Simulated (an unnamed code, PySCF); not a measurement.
Molecule: methylenecyclopropane, C$_{4}$H$_{6}$, net charge 0, singlet state. 
Structure (B3LYP-D3(BJ)/def2-TZVP (unnamed code) minimum search):
SMILES: C=C1CC1
```xyz
10

C     -0.0001    -0.0010     0.3152
C     -0.0109    -0.7656    -0.9306
C      0.0114     0.7712    -0.9260
C     -0.0005    -0.0049     1.6307
H     -0.9288    -1.2554    -1.2350
H      0.8927    -1.2818    -1.2345
H      0.9296     1.2628    -1.2268
H     -0.8919     1.2893    -1.2273
H     -0.0141    -0.9321     2.1913
H      0.0127     0.9188     2.1969
```

Dipole moments at this geometry, in debye (magnitudes).

```json
[
 {"level": "SVWN5/def2-TZVPD", "program": "unnamed code", "dipole (D)": "0.49"},
 {"level": "revPBE/def2-TZVPD", "program": "unnamed code", "dipole (D)": "0.46"},
 {"level": "r2SCAN/def2-TZVPD", "program": "PySCF", "dipole (D)": "0.49"},
 {"level": "PBE0/def2-TZVPD", "program": "unnamed code", "dipole (D)": "0.45"},
 {"level": "wB97M-V/def2-TZVPD", "program": "unnamed code", "dipole (D)": "0.45"},
 {"level": "CCSD(T)/aug-cc-pVDZ", "program": "unnamed code", "dipole (D)": "0.38"}
]
```

Measured: 0.40 D (NIST CCCBDB, as tabulated in the package chemicals), a vibrational average. This is an older compilation, not checked against later work.
